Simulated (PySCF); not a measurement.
Gas-phase reaction: 3 C3H4 (propyne) + C3H6 (propylene) = 3 C4H6 (cyclic)

Computed with PySCF (xtb for GFN2) and rigid-rotor harmonic-oscillator thermochemistry at 1 bar. 'Table' is the NASA 1993 thermochemical table (part measured, part estimated). † marks an energy on the PBE0/def2-TZVP geometry and frequencies; other levels use their own. 6-31G* has spherical d functions here. All species are closed-shell singlets. B3LYP is the form with VWN-RPA correlation. The harmonic model lacks anharmonicity and excited electronic states, which grow with temperature; levels with a mode under 35 cm⁻¹ are left out. Internal rotation in C3H6 (propylene) is treated as a harmonic vibration of one conformer, which makes the entropy rough. The table's entry may be an old estimate for C4H6 (cyclic) (not checked at source).

log10 K (1 bar standard state):

```tsv
T (K)	table	B3LYP/def2-TZVP†	BLYP/def2-TZVP†	GFN2-xTB	HF/6-31G*
800	-5.6	-8.7	-11.0	0.3	-7.4
1000	-7.0	-9.4	-11.3	-2.3	-8.4
1600	-9.1	-10.5	-11.7	-6.3	-9.9
2000	-9.7	-10.8	-11.7	-7.5	-10.3
2500	-10.1	-11.0	-11.7	-8.5	-10.6
```
Ten kJ in ΔG° is worth 0.65 decades in K at 800 K and 0.21 at 2500 K.
